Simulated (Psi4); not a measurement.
# CClF2 (chlorodifluoromethyl radical): UCCSD(T)/6-31G(d) (spherical functions, sweep point 4)

What is the vertical doublet–quartet gap of CClF2 (chlorodifluoromethyl radical) at UCCSD(T)/6-31G* (spherical functions, sweep point 4)? Input form: a Python script.

The calculation is run with Psi4 1.11.

**1. The system as given**

The species is CClF2 (4 atoms), meant as a doublet with charge 0. As SMILES, `F[C](F)Cl`. The shape is that of a PBE0-D4/def2-TZVP optimisation.

Bond lengths: F1–C2 1.315 Å, C2–F3 1.315 Å, C2–Cl4 1.719 Å. Angles: F1–C2–F3 110.6°, F1–C2–Cl4 114.1°, F3–C2–Cl4 114.1°.

**2. The energy at UCCSD(T)/6-31G(d) (spherical functions, sweep point 4)**

File cclf2.py:

```python
import psi4

psi4.set_memory(1600000000)
psi4.set_num_threads(1)
psi4.core.set_output_file('output.dat', False)

geom = psi4.geometry("""
0 2
F      0.026200     0.169300     1.294600
C     -0.230600    -0.190200     0.056400
F      0.573000    -1.160700    -0.318600
Cl    -0.313000     1.121200    -1.052700
symmetry c1
""")

psi4.set_options({
    'reference': 'uhf',
    'puream': True,
    'scf_type': 'pk',
    'num_frozen_docc': 8,
    'maxiter': 150,
})

E, wfn = psi4.energy("ccsd(t)/6-31G*", molecule=geom, return_wfn=True)
print(f'ccsd(t)/6-31G* energy: {E:.10f} Eh')
```

Run with:

```
python cclf2.py
```

output.dat:

```text
[...]
  Running in c1 symmetry.
[...]
  Nuclear repulsion =  158.060087509734217
[...]
  Multiplicity = 2
[...]
  Nalpha       = 21
  Nbeta        = 20
[...]
    Number of basis functions: 60
[...]
   @UHF iter   1:  -696.07013009572643   -3.29381e-01   7.14360e-03 DIIS/ADIIS
[...]
   @UHF iter  15:  -696.15858535452753   -9.09495e-13   5.62061e-09 DIIS
[...]
   @S^2 Observed:                7.563644574E-01
[...]
    Orbital Energies [Eh]
    ---------------------
    Alpha Occupied:
       1A   -104.856690     2A    -26.361724     3A    -26.361710
       4A    -11.491927     5A    -10.598122     6A     -8.067855
       7A     -8.062979     8A     -8.062523     9A     -1.728119
      10A     -1.659627    11A     -1.188821    12A     -0.951309
      13A     -0.820337    14A     -0.812519    15A     -0.788584
      16A     -0.718058    17A     -0.675197    18A     -0.640987
      19A     -0.531069    20A     -0.500964    21A     -0.425260
    Alpha Virtual:
      22A      0.192190    23A      0.328390    24A      0.365827
      25A      0.527210    26A      0.594318    27A      0.616629
[...]
  @UHF Final Energy:  -696.15858535452753
   => Energetics <=
    Nuclear Repulsion Energy =            158.0600875097342168
    One-Electron Energy =               -1278.5806894186832778
    Two-Electron Energy =                 424.3620165544216434
    Total Energy =                       -696.1585853545275313
  UHF NO Occupations:
  HONO-2 :   19  A 1.9992120
  HONO-1 :   20  A 1.9985090
[...]
 Multipole Moments:
 ------------------------------------------------------------------------------------
     Multipole            Electronic (a.u.)      Nuclear  (a.u.)        Total (a.u.)
 ------------------------------------------------------------------------------------
 L = 1.  Multiply by 2.5417464519 to convert [e a0] to [Debye]
 Dipole X            :          0.1710351           -0.3555241           -0.1844890
 Dipole Y            :         -0.4887109            0.5054493            0.0167385
 Dipole Z            :          0.4608441           -0.5372316           -0.0763875
 Magnitude           :                                                    0.2003782
[...]
      * MP2 total energy                      = -696.728305560462104
[...]
      * CCSD total energy                     = -696.748359487435891
[...]
      * CCSD(T) total energy                     = -696.762870160565512
```

Standard output:

```text
ccsd(t)/6-31G* energy: -696.7628701606 Eh
```

Wall time 39 s (1 thread of Intel Xeon at 2.70GHz, shared host); peak memory 0.26 GiB.

**3. The quartet at the same level**

File run.py:

```python
import psi4

psi4.set_memory(1600000000)
psi4.set_num_threads(1)
psi4.core.set_output_file('run.log', False)

molecule = psi4.geometry("""
0 4
F      0.026200     0.169300     1.294600
C     -0.230600    -0.190200     0.056400
F      0.573000    -1.160700    -0.318600
Cl    -0.313000     1.121200    -1.052700
symmetry c1
""")

psi4.set_options({
    'basis': '6-31G*',
    'reference': 'uhf',
    'puream': True,
    'scf_type': 'pk',
    'num_frozen_docc': 8,
    'maxiter': 150,
})

energy_value = psi4.energy('ccsd(t)')
print(f'ccsd(t) energy: {energy_value:.10f} Eh')
```

Run with:

```
python run.py
```

run.log:

```text
[...]
  Running in c1 symmetry.
[...]
  Nuclear repulsion =  158.060087509734217
[...]
  Multiplicity = 4
[...]
  Nalpha       = 22
  Nbeta        = 19
[...]
    Number of basis functions: 60
[...]
   @UHF iter   1:  -695.80472602358464   -6.39765e-02   5.78074e-03 DIIS/ADIIS
[...]
   @UHF iter  14:  -695.87709880834166   -5.68434e-13   5.77095e-09 DIIS
[...]
   @S^2 Observed:                3.765544945E+00
[...]
    Orbital Energies [Eh]
    ---------------------
    Alpha Occupied:
       1A   -104.940470     2A    -26.321517     3A    -26.321507
       4A    -11.366134     5A    -10.675418     6A     -8.159333
       7A     -8.141244     8A     -8.134437     9A     -1.690610
      10A     -1.622690    11A     -1.275518    12A     -0.950204
      13A     -0.801919    14A     -0.789255    15A     -0.777319
      16A     -0.693543    17A     -0.657814    18A     -0.649218
      19A     -0.625600    20A     -0.583325    21A     -0.420257
      22A     -0.204229
    Alpha Virtual:
      23A      0.333792    24A      0.388277    25A      0.487794
[...]
  @UHF Final Energy:  -695.87709880834166
   => Energetics <=
    Nuclear Repulsion Energy =            158.0600875097342168
    One-Electron Energy =               -1278.3992619322293649
    Two-Electron Energy =                 424.4620756141534343
    Total Energy =                       -695.8770988083415432
  UHF NO Occupations:
  HONO-2 :   20  A 1.0000000
  HONO-1 :   21  A 1.0000000
[...]
 Multipole Moments:
 ------------------------------------------------------------------------------------
     Multipole            Electronic (a.u.)      Nuclear  (a.u.)        Total (a.u.)
 ------------------------------------------------------------------------------------
 L = 1.  Multiply by 2.5417464519 to convert [e a0] to [Debye]
 Dipole X            :          0.0542184           -0.3555241           -0.3013057
 Dipole Y            :         -0.1516378            0.5054493            0.3538116
 Dipole Z            :          0.1433463           -0.5372316           -0.3938854
 Magnitude           :                                                    0.6091908
[...]
      * MP2 total energy                      = -696.420023080944134
[...]
      * CCSD total energy                     = -696.445952755526719
[...]
      * CCSD(T) total energy                     = -696.458574503871432
```

Standard output:

```text
ccsd(t) energy: -696.4585745039 Eh
```

Wall time 42 s (1 thread of Intel Xeon at 2.70GHz, shared host); peak memory 0.26 GiB.

**4. Summary of results**

At UCCSD(T)/6-31G* (spherical functions, sweep point 4), 8 core orbitals frozen:

```
                                                           quantity          value
                                              doublet: total energy  -696.76287 Eh
doublet: HOMO energy (Hartree–Fock orbitals) (highest over α and β)      -11.57 eV
 doublet: LUMO energy (Hartree–Fock orbitals) (lowest over α and β)        3.03 eV
               doublet: correlation energy (8 core orbitals frozen)     -604.3 mEh
                                            doublet: (T) correction     -14.51 mEh
                         doublet: ⟨S²⟩ of the reference determinant          0.756
                                             doublet: T1 diagnostic          0.021
                                              quartet: total energy  -696.45857 Eh
quartet: HOMO energy (Hartree–Fock orbitals) (highest over α and β)       -5.56 eV
 quartet: LUMO energy (Hartree–Fock orbitals) (lowest over α and β)       -2.16 eV
               quartet: correlation energy (8 core orbitals frozen)     -581.5 mEh
                                            quartet: (T) correction     -12.62 mEh
                         quartet: ⟨S²⟩ of the reference determinant          3.766
                                             quartet: T1 diagnostic          0.023
                   vertical energy of the quartet above the doublet       8.280 eV
```

In words: At this shape the quartet lies 8.28 eV (191 kcal/mol) above the doublet. The triples (doublet) make up 2.4 % of the correlation energy. The triples (quartet) make up 2.2 % of the correlation energy.
